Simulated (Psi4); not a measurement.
# TPSS/cc-pVTZ (sweep point 4) run of SiH2 (SMILES [SiH2])

What is the vertical ionisation energy of SiH2 at TPSS/cc-pVTZ (sweep point 4)? 

The calculation is run with Psi4 1.11.

4 further runs of the same task are left out: 4 set aside as unsound or not needed.

**1. The structure to begin with**

SiH2 has 3 atoms, charge 0, and is taken as a singlet. As SMILES, `[SiH2]`. Geometry: relaxed at PBE0-D4/def2-TZVP.

Bond lengths: Si1–H2 1.525 Å, Si1–H3 1.525 Å. Angles: H2–Si1–H3 91.2°.

**2. A single-point energy at TPSS/cc-pVTZ (sweep point 4)**

Input file job.py:

```python
import psi4

psi4.set_memory('1600 MB')
psi4.set_num_threads(1)
psi4.set_output_file('output.dat', False)

geom = psi4.geometry("""
Si    -0.491200     0.468600    -0.213600
H      0.840300     0.578600     0.522500
H     -0.349100    -1.047200    -0.308900
symmetry c1
""")

psi4.set_options(dict(reference='rks', puream=True, scf_type='pk', dft_radial_points=50, dft_spherical_points=194))

e_tot = psi4.energy('tpss/cc-pVTZ')
print('E =', round(e_tot, 9))
```

Launch:

```console
$ python job.py
```

output.dat:

```text
[...]
  Running in c1 symmetry.
[...]
  Nuclear repulsion =    9.956246036569164
[...]
  Multiplicity = 1
[...]
  Nalpha       = 8
  Nbeta        = 8
[...]
    Number of basis functions: 62
[...]
   @RKS iter   1:  -290.60784158191711   -3.10163e-01   4.25266e-03 DIIS/ADIIS
[...]
   @RKS iter   6:  -290.64273060532946   -4.03422e-07   6.01886e-07 DIIS
[...]
    Orbital Energies [Eh]
    ---------------------
    Doubly Occupied:
       1A    -65.718979     2A     -5.135182     3A     -3.518200
       4A     -3.507243     5A     -3.503954     6A     -0.469062
       7A     -0.299833     8A     -0.219318
[...]
  @RKS Final Energy:  -290.64273060532946
   => Energetics <=
    Nuclear Repulsion Energy =              9.9562460365691638
    One-Electron Energy =                -421.7415738694592164
    Two-Electron Energy =                 142.7329538609590713
    DFT Exchange-Correlation Energy =     -21.5903566333984571
    Empirical Dispersion Energy =           0.0000000000000000
    VV10 Nonlocal Energy =                  0.0000000000000000
    Total Energy =                       -290.6427306053294615
[...]
 Multipole Moments:
 ------------------------------------------------------------------------------------
     Multipole            Electronic (a.u.)      Nuclear  (a.u.)        Total (a.u.)
 ------------------------------------------------------------------------------------
 L = 1.  Multiply by 2.5417464519 to convert [e a0] to [Debye]
 Dipole X            :         -1.3361656            1.3986185            0.0624529
 Dipole Y            :          1.1793289           -1.2344223           -0.0550933
 Dipole Z            :          0.0000000            0.0000000            0.0000000
 Magnitude           :                                                    0.0832805
[...]
```

Standard output:

```text
E = -290.642730605
```

Wall time 3.3 s (1 thread of Intel Xeon Platinum 8375C at 2.90GHz (Ice Lake), shared host); peak memory 0.56 GiB.

**3. The doublet cation at the same level**

Input file run.py:

```python
import psi4

psi4.set_memory('1600 MB')
psi4.set_num_threads(1)
psi4.core.set_output_file('run.log', False)

mol = psi4.geometry("""
1 2
Si    -0.491200     0.468600    -0.213600
H      0.840300     0.578600     0.522500
H     -0.349100    -1.047200    -0.308900
symmetry c1
""")

psi4.set_options({
    'basis': 'cc-pVTZ',
    'reference': 'uks',
    'puream': True,
    'scf_type': 'pk',
    'dft_radial_points': 50,
    'dft_spherical_points': 194,
    'maxiter': 150,
})

e_tot = psi4.energy("TPSS")
print(f'total energy {e_tot:.8f} hartree = {e_tot * 27.211386:.5f} eV')
```

Launch:

```console
$ python run.py
```

run.log:

```text
[...]
  Running in c1 symmetry.
[...]
  Nuclear repulsion =    9.956246036569164
[...]
  Multiplicity = 2
[...]
  Nalpha       = 8
  Nbeta        = 7
[...]
    Number of basis functions: 62
[...]
   @UKS iter   1:  -290.27399635685703    2.36822e-02   3.33037e-03 ADIIS/DIIS
[...]
   @UKS iter   8:  -290.29924899387902   -1.19306e-08   1.04018e-07 DIIS
[...]
   @S^2 Observed:                7.536119245E-01
[...]
    Orbital Energies [Eh]
    ---------------------
    Alpha Occupied:
       1A    -66.071014     2A     -5.482134     3A     -3.864952
       4A     -3.856551     5A     -3.850945     6A     -0.773243
       7A     -0.585969     8A     -0.547980
    Alpha Virtual:
       9A     -0.425662    10A     -0.270320    11A     -0.196845
      12A     -0.100857    13A     -0.093456    14A     -0.086095
      15A     -0.080280    16A     -0.030584    17A     -0.024953
      18A      0.001389    19A      0.069055    20A      0.123340
      21A      0.159126    22A      0.221304    23A      0.440153
      24A      0.486864    25A      0.503106    26A      0.527608
[...]
  @UKS Final Energy:  -290.29924899387902
   => Energetics <=
    Nuclear Repulsion Energy =              9.9562460365691638
    One-Electron Energy =                -416.5224816373102499
    Two-Electron Energy =                 137.5970080836314366
    DFT Exchange-Correlation Energy =     -21.3300214767694030
    Empirical Dispersion Energy =           0.0000000000000000
    VV10 Nonlocal Energy =                  0.0000000000000000
    Total Energy =                       -290.2992489938790186
[...]
 Multipole Moments:
 ------------------------------------------------------------------------------------
     Multipole            Electronic (a.u.)      Nuclear  (a.u.)        Total (a.u.)
 ------------------------------------------------------------------------------------
 L = 1.  Multiply by 2.5417464519 to convert [e a0] to [Debye]
 Dipole X            :         -1.4537354            1.3986185           -0.0551170
 Dipole Y            :          1.2830719           -1.2344223            0.0486496
 Dipole Z            :          0.0000000            0.0000000            0.0000000
 Magnitude           :                                                    0.0735164
[...]
```

The script printed:

```text
total energy -290.29924899 hartree = -7899.44492 eV
```

Wall time 4.5 s (1 thread of Intel Xeon Platinum 8375C at 2.90GHz (Ice Lake), shared host); peak memory 0.56 GiB.

**4. Summary of results**

Level: TPSS/cc-pVTZ (sweep point 4).

| quantity | value |
| --- | --- |
| singlet SiH2: total energy | -290.64273 Eh |
| singlet SiH2: dipole moment | 0.21 D |
| singlet SiH2: HOMO energy | -5.97 eV |
| singlet SiH2: LUMO energy | -3.88 eV |
| singlet SiH2: HOMO–LUMO gap | 2.08 eV |
| doublet cation: total energy | -290.29925 Eh |
| doublet cation: HOMO energy (highest over α and β) | -14.91 eV |
| doublet cation: LUMO energy (lowest over α and β) | -12.70 eV |
| doublet cation: ⟨S²⟩ | 0.754 |
| vertical ionisation energy (to the doublet cation) | 9.347 eV |

**Reading.** Removing an electron at fixed nuclei costs 9.35 eV (216 kcal/mol). −ε(HOMO) before ionisation, 5.97 eV, is 3.38 eV below this ionisation energy.
